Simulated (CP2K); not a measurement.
# PBE/DZVP-MOLOPT-SR-GTH (core potential) run of CH5AlO (SMILES [CH3][AlH][OH])

What is the vertical ionisation energy of CH5AlO at PBE/DZVP-MOLOPT-SR-GTH (core potential)? 

Program for the calculation: CP2K 2026.2.

1 further run of the same task is left out (set aside as unsound or not needed). Runs told in other sessions of the task aren't counted.

## Step 1: Starting point

CH5AlO: 8 atoms, total charge 0, spin state singlet. SMILES: `[CH3][AlH][OH]`. Geometry: relaxed at PBE0-D4/def2-TZVP. This is one conformer, not always the lowest.

Bond lengths: C1–Al2 1.941 Å, Al2–O3 1.701 Å, C1–H4 1.095 Å, C1–H5 1.092 Å, C1–H6 1.095 Å, Al2–H7 1.589 Å, O3–H8 0.956 Å. Angles: C1–Al2–O3 117.6°, C1–Al2–H7 124.2°, O3–Al2–H7 118.3°, Al2–C1–H4 111.0°, Al2–C1–H5 111.9°, Al2–C1–H6 111.2°, Al2–O3–H8 122.5°, H4–C1–H5 107.9°, H4–C1–H6 106.4°, H5–C1–H6 108.2°.

## Step 2: The energy at PBE/DZVP-MOLOPT-SR-GTH (core potential)

molecule.xyz

```xyz
8

C     -0.777900     0.982200    -0.070900
Al     0.579700    -0.394200    -0.239900
O      0.544600    -1.676400     0.876800
H     -0.325100     1.954500     0.149300
H     -1.491400     0.755400     0.724300
H     -1.335700     1.105000    -1.004800
H      1.716800    -0.394500    -1.350200
H      1.181200    -2.389100     0.859500
```

job.inp

```
&GLOBAL
  PROJECT_NAME job
  RUN_TYPE ENERGY
  PRINT_LEVEL MEDIUM
&END GLOBAL
&FORCE_EVAL
  METHOD QUICKSTEP
  &DFT
    BASIS_SET_FILE_NAME BASIS_MOLOPT
    POTENTIAL_FILE_NAME GTH_POTENTIALS
    &QS
      METHOD GPW
      EPS_DEFAULT 1.0E-10
    &END QS
    # real-space grids
    &MGRID
      CUTOFF 400
      REL_CUTOFF 50
      NGRIDS 4
    &END MGRID
    &POISSON
      PERIODIC NONE
      POISSON_SOLVER MULTIPOLE
    &END POISSON
    &SCF
      SCF_GUESS ATOMIC
      EPS_SCF 1.0E-06
      MAX_SCF 100
      ADDED_MOS 10
      &DIAGONALIZATION
        ALGORITHM STANDARD
      &END DIAGONALIZATION
      &MIXING
        METHOD BROYDEN_MIXING
        ALPHA 0.3
        NBUFFER 8
      &END MIXING
    &END SCF
    # exchange and correlation
    &XC
      &XC_FUNCTIONAL PBE
      &END XC_FUNCTIONAL
    &END XC
    # extra output
    &PRINT
      &MOMENTS
        PERIODIC F
        REFERENCE COM
        MAX_MOMENT 1
      &END MOMENTS
      &MO ON
        ENERGIES T
        OCCUPATION_NUMBERS T
        NDIGITS 6
        &EACH
          QS_SCF 0
        &END EACH
        ADD_LAST NUMERIC
      &END MO
      &HIRSHFELD OFF
      &END HIRSHFELD
    &END PRINT
  &END DFT
  &SUBSYS
    &CELL
      ABC 10.2 11.3 9.2
      PERIODIC NONE
    &END CELL
    &TOPOLOGY
      COORD_FILE_NAME molecule.xyz
      COORD_FILE_FORMAT XYZ
      &CENTER_COORDINATES
      &END CENTER_COORDINATES
    &END TOPOLOGY
    &KIND C
      BASIS_SET DZVP-MOLOPT-SR-GTH-q4
      POTENTIAL GTH-PBE-q4
    &END KIND
    &KIND Al
      BASIS_SET DZVP-MOLOPT-SR-GTH-q3
      POTENTIAL GTH-PBE-q3
    &END KIND
    &KIND O
      BASIS_SET DZVP-MOLOPT-SR-GTH-q6
      POTENTIAL GTH-PBE-q6
    &END KIND
    &KIND H
      BASIS_SET DZVP-MOLOPT-SR-GTH-q1
      POTENTIAL GTH-PBE-q1
    &END KIND
  &END SUBSYS
&END FORCE_EVAL
```

Run with:

```
$ OMP_NUM_THREADS=1 cp2k.psmp -i job.inp -o job.out
```

What it wrote:

```text
CP2K| version string:                                       CP2K version 2026.2
[...]
 GLOBAL| Method name                                                        CP2K
[...]
 GLOBAL| Run type                                                         ENERGY
[...]
 DFT| Spin restricted Kohn-Sham (RKS) calculation                            RKS
 DFT| Multiplicity                                                             1
[...]
 DFT| Charge                                                                   0
[...]
 FUNCTIONAL| PBE:
 QS| Method:                                                                 GPW
[...]
 QS| Density cutoff [a.u.]:                                                200.0
[...]
 QS| Relative density cutoff [a.u.]:                                        25.0
[...]
                             - Atoms:                                          8
[...]
                             - Spherical basis functions:                     64
[...]
 Number of electrons:                                                         18
[...]
     1 NoMix/Diag. 0.30E+00    2.0     1.03981943       -25.9555282837 -2.60E+01
[...]
    20 Broy./Diag. 0.30E+00    3.0     0.00000057       -26.7644117172  3.21E-06
  *** SCF run converged in    20 steps ***
[...]
  Overlap energy of the core charge distribution:               0.00000088396356
  Self energy of the core charge distribution:                -67.55548063558859
  Core Hamiltonian energy:                                     19.83100068075523
  Hartree energy:                                              28.80944660454892
  Exchange-correlation energy:                                 -7.84937925088325
  Total energy:                                               -26.76441171720414
[...]
                     Mulliken Population Analysis
 #  Atom  Element  Kind  Atomic population                           Net charge
       1     C        1          4.431798                             -0.431798
       2     Al       2          2.506645                              0.493355
       3     O        3          6.453539                             -0.453539
       4     H        4          0.931864                              0.068136
       5     H        4          0.927603                              0.072397
       6     H        4          0.931737                              0.068263
       7     H        4          0.935902                              0.064098
       8     H        4          0.880912                              0.119088
 # Total charge                             18.000000                 -0.000000
[...]
  Dipole moment [Debye]
    X=  0.5566679E+00 Y=  0.4757201E-02 Z= -0.5530681E+00  Total=      0.7847204
 ENERGY| Total FORCE_EVAL ( QS ) energy [hartree]            -26.764411717204140
[...]
```

Run time: 57 s. Hardware: 1 thread of Arm Neoverse N1, shared host; peak memory 1.5 GiB.

## Step 3: The doublet cation at the same level

molecule.inp

```
&GLOBAL
   PROJECT molecule
   RUN_TYPE ENERGY
   PRINT_LEVEL MEDIUM
&END GLOBAL
&FORCE_EVAL
   METHOD QUICKSTEP
   &DFT
      BASIS_SET_FILE_NAME BASIS_MOLOPT
      POTENTIAL_FILE_NAME GTH_POTENTIALS
      CHARGE 1
      MULTIPLICITY 2
      LSD T
      # Quickstep
      &QS
         METHOD GPW
         EPS_DEFAULT 1.0E-10
      &END QS
      &MGRID
         CUTOFF 400
         REL_CUTOFF 50
         NGRIDS 4
      &END MGRID
      &POISSON
         PERIODIC NONE
         POISSON_SOLVER MULTIPOLE
      &END POISSON
      # self-consistent field
      &SCF
         SCF_GUESS ATOMIC
         EPS_SCF 1.0E-05
         MAX_SCF 40
         &OT
            MINIMIZER DIIS
            PRECONDITIONER FULL_ALL
         &END OT
         &OUTER_SCF
            EPS_SCF 1.0E-05
            MAX_SCF 2
         &END OUTER_SCF
      &END SCF
      # functional
      &XC
         &XC_FUNCTIONAL PBE
         &END XC_FUNCTIONAL
      &END XC
      &PRINT
         &MOMENTS
            PERIODIC F
            REFERENCE COM
            MAX_MOMENT 1
         &END MOMENTS
         &MO_CUBES
            NLUMO 2
            NHOMO -1
            WRITE_CUBE F
         &END MO_CUBES
         &HIRSHFELD OFF
         &END HIRSHFELD
      &END PRINT
   &END DFT
   &SUBSYS
      # vacuum box
      &CELL
         ABC 10.2 11.3 9.2
         PERIODIC NONE
      &END CELL
      &COORD
         UNIT bohr
         C     -1.4700180     1.8560890    -0.1339816
         Al     1.0954742    -0.7449300    -0.4533453
         O      1.0291448    -3.1679369     1.6569119
         H     -0.6143500     3.6934697     0.2821361
         H     -2.8183375     1.4274991     1.3687286
         H     -2.5241072     2.0881474    -1.8987968
         H      3.2442818    -0.7454970    -2.5515082
         H      2.2321445    -4.5147447     1.6242196
      &END COORD
      &TOPOLOGY
         &CENTER_COORDINATES
         &END CENTER_COORDINATES
      &END TOPOLOGY
      &KIND C
         BASIS_SET DZVP-MOLOPT-SR-GTH-q4
         POTENTIAL GTH-PBE-q4
      &END KIND
      &KIND Al
         BASIS_SET DZVP-MOLOPT-SR-GTH-q3
         POTENTIAL GTH-PBE-q3
      &END KIND
      &KIND O
         BASIS_SET DZVP-MOLOPT-SR-GTH-q6
         POTENTIAL GTH-PBE-q6
      &END KIND
      &KIND H
         BASIS_SET DZVP-MOLOPT-SR-GTH-q1
         POTENTIAL GTH-PBE-q1
      &END KIND
   &END SUBSYS
&END FORCE_EVAL
```

Run with:

```
$ OMP_NUM_THREADS=1 cp2k.psmp -i molecule.inp -o molecule.out
```

What it wrote (excerpt; [...] marks lines left out):

```text
CP2K| version string:                                       CP2K version 2026.2
[...]
 GLOBAL| Method name                                                        CP2K
[...]
 GLOBAL| Run type                                                         ENERGY
[...]
 DFT| Spin unrestricted (spin-polarized) Kohn-Sham calculation               UKS
 DFT| Multiplicity                                                             2
[...]
 DFT| Charge                                                                   1
[...]
 FUNCTIONAL| PBE:
 QS| Method:                                                                 GPW
[...]
 QS| Density cutoff [a.u.]:                                                200.0
[...]
 QS| Relative density cutoff [a.u.]:                                        25.0
[...]
                             - Atoms:                                          8
[...]
                             - Spherical basis functions:                     64
[...]
 Number of electrons:                                                          9
[...]
     1 OT DIIS     0.15E+00    3.4     0.14981469       -24.4535400057 -2.45E+01
[...]
     4 OT DIIS     0.15E+00    3.9     0.00000768       -26.4015026115 -6.65E-08
  *** SCF run converged in     4 steps ***
[...]
  Overlap energy of the core charge distribution:               0.00000088396409
  Self energy of the core charge distribution:                -67.55548063558859
  Core Hamiltonian energy:                                     19.51925623182386
  Hartree energy:                                              29.15651528654815
  Exchange-correlation energy:                                 -7.52179437829537
  Total energy:                                               -26.40150261154786
[...]
                     Mulliken Population Analysis
 #  Atom  Element  Kind  Atomic population (alpha,beta) Net charge  Spin moment
       1     C        1         2.309234     1.961303    -0.270537     0.347932
       2     Al       2         1.119237     0.980437     0.900326     0.138800
       3     O        3         3.256085     3.059458    -0.315542     0.196627
       4     H        4         0.442232     0.440115     0.117653     0.002117
[...]
  Dipole moment [Debye]
    X=  0.1073301E+01 Y=  0.1382243E+01 Z= -0.2236790E+01  Total=      2.8400354
[...]
 HOMO - LUMO gap [eV] :    0.457296
 ENERGY| Total FORCE_EVAL ( QS ) energy [hartree]            -26.401502611547858
[...]
```

Wall time 2.9 min (1 thread of Arm Neoverse N1, shared host); peak memory 1 GiB.

## Step 4: What came out

Level: PBE/DZVP-MOLOPT-SR-GTH (core potential).

```
                                          quantity         value
                      singlet CH5AlO: total energy  -26.76441 Eh
                     singlet CH5AlO: dipole moment        0.78 D
                       singlet CH5AlO: HOMO energy      -6.58 eV
                       singlet CH5AlO: LUMO energy      -1.03 eV
                     singlet CH5AlO: HOMO–LUMO gap       5.54 eV
                      doublet cation: total energy  -26.40150 Eh
doublet cation: HOMO energy (highest over α and β)     -13.59 eV
 doublet cation: LUMO energy (lowest over α and β)     -13.14 eV
                              doublet cation: ⟨S²⟩         0.756
vertical ionisation energy (to the doublet cation)      9.875 eV
```

In words: The vertical ionisation energy comes to 9.88 eV (228 kcal/mol). The negative HOMO energy of the first species, 6.58 eV, lies 3.30 eV below that difference.
